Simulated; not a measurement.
The input, for the program:

```yaml
crystal:
  periodic: [false, false, false]
  atoms:
    - {symbol: Cl, position_ang: [-0.877230, 0.000000, 0.000000]}
    - {symbol: H, position_ang: [0.666770, 0.000000, 0.000000]}
    - {symbol: C, position_ang: [2.109770, 0.000000, 0.000000]}
    - {symbol: H, position_ang: [2.524238, 0.000000, 0.996161]}
    - {symbol: H, position_ang: [2.524238, 0.000000, -0.996161]}
basis:
  gaussian: {orbitals: 6-31G}
magnetization: {spin_polarized: true, initial_magnetization: 2}
hamiltonian: {xc: {name: PBE}}
correlation: {method: bccd_t, electrons: valence}
```

```sh
$ dft run in.yaml --threads 1 --pin off --events-out ev --progress --plain --max-ram 2393MiB
```

Log:

```
363 factors; integrals over basis functions are off by at most 2.8e-4 eV
mean field evaluation 1: about -13594.8202 eV, gradient 1.8e1 eV
mean field evaluation 2: about -13594.8128 eV, gradient 1.8e1 eV
mean field evaluation 4: about -13596.5977 eV, gradient 4.6e0 eV
mean field evaluation 8: about -13596.7441 eV, gradient 4.1e-2 eV
mean field evaluation 16: about -13596.7441 eV, gradient 3.1e-6 eV
mean field evaluation 32: about -13594.3970 eV, gradient 1.6e-2 eV
mean field -13596.74414535 eV, -499.6711311373 hartree, gradient 3.1e-6 eV, S^2 2.007717; 6 other end points of the search recorded, 0 dependent functions left out
6 core orbitals not correlated: weight in the atoms' cores, before any rotation towards them, 1.000 or more for the frozen orbitals, at most 0.000 for the correlated occupied ones
reference -13576.47132931 eV, -498.9261188892 hartree; 8, 6 occupied and 14, 16 virtual orbitals, 363 factors
second order -3.19733617 eV of doubles, -0.22231662 eV of singles
cycle   1  -3.80320516 eV  change   -3.9e-1 eV  update   5.6e-2
cycle   2  -3.94532498 eV  change   -1.4e-1 eV  update   2.1e-2
cycle   3  -4.00534105 eV  change   -6.0e-2 eV  update   1.0e-2
cycle   4  -4.00904893 eV  change   -3.7e-3 eV  update   3.5e-3
cycle   5  -4.01033054 eV  change   -1.3e-3 eV  update   1.3e-3
cycle   6  -4.01093870 eV  change   -6.1e-4 eV  update   4.5e-4
cycle   7  -4.01106971 eV  change   -1.3e-4 eV  update   1.5e-4
cycle   8  -4.01114715 eV  change   -7.7e-5 eV  update   7.2e-5
cycle   9  -4.01114344 eV  change    3.7e-6 eV  update   3.4e-5
cycle  10  -4.01113477 eV  change    8.7e-6 eV  update   1.2e-5
perturbative correction -0.05878133 eV, -0.0021601739 hartree
Total energy: -13580.54124540 eV, -499.0756855470 hartree
```

Ran on 1 thread of Arm Neoverse V2, shared host: 2.8 s wall, 0.16 GiB peak host memory.
